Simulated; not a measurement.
Species: C₄H₆, SMILES `C1=CCC1` (charge 0, multiplicity 1).

Problem. Give a relaxed geometry from B3LYP-D3(BJ)/def2-TZVP run with an electronic-structure code.

Solution. the end point of this relaxation (outside a Z-matrix the atoms follow the SMILES, hydrogens last).
Z-matrix (Å, degrees):
```
C
H 1 1.0922
H 1 1.0922 2 108.66
C 1 1.5156 2 115.88 3 -132.52
C 4 1.3351 1 94.43 2 -115.46
H 4 1.0825 5 133.53 1 -180.00
H 5 1.0825 4 133.53 6 0.00
C 5 1.5156 7 132.03 4 -180.00
H 8 1.0922 5 115.88 7 -64.54
H 8 1.0922 9 108.66 5 -132.52
```
